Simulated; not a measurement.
Input for the program: R-r2SCAN/def2-TZVPPD on CH4O (SMILES CO) with ghost functions, monomers drawn apart or pushed together. Files ending in .json are basis or fitting sets from the Basis Set Exchange.

Input:
```yaml
crystal:
  periodic: [false, false, false]
  atoms:
    - {symbol: C, position_ang: [-0.44998375, 0.17170259, 0.48867825]}
    - {symbol: O, position_ang: [0.79079455, 0.28184996, 1.17473437]}
    - {symbol: H, position_ang: [-1.25318139, 0.70804204, 1.00507366]}
    - {symbol: H, position_ang: [-0.70256932, -0.88704816, 0.46579180]}
    - {symbol: H, position_ang: [-0.38136734, 0.53591060, -0.54148981]}
    - {symbol: H, position_ang: [1.04205003, 1.21009986, 1.21463627]}
basis:
  gaussian:
    orbitals: def2-TZVPPD.json
    ghost_atoms:
      - {symbol: Ge, position_ang: [-0.05027462, -0.23420146, 5.52115146]}
      - {symbol: H, position_ang: [-0.59428955, -1.42854048, 4.72846220]}
      - {symbol: H, position_ang: [-0.64325320, 1.07365674, 4.97300874]}
      - {symbol: H, position_ang: [1.48062711, -0.18898191, 5.45727557]}
      - {symbol: H, position_ang: [-0.48428845, -0.37549860, 6.99377774]}
hamiltonian:
  xc: {name: r2SCAN}
scf: {lower_state_search: off}
```

The head of its log:

```
WARN dft: RAYON_NUM_THREADS=2 ignored (pool sized by the plan → 2); use --threads N
Functional definition: r2SCAN
these checks for a lower state are left out or cut short: stability, starts, cluster_reference, orbital_swaps, neighbouring_geometries, increment
integrals: 0.17 GiB planned
1170 factors; their error is unknown
mean field: 1.23 GiB planned
mean field evaluation 1: about -3142.7627 eV, gradient 5.5e1 eV
mean field evaluation 2: about -3133.5557 eV, gradient 8.8e1 eV
```

Question: Predict the final total energy.

Answer: -115.7074 hartree.
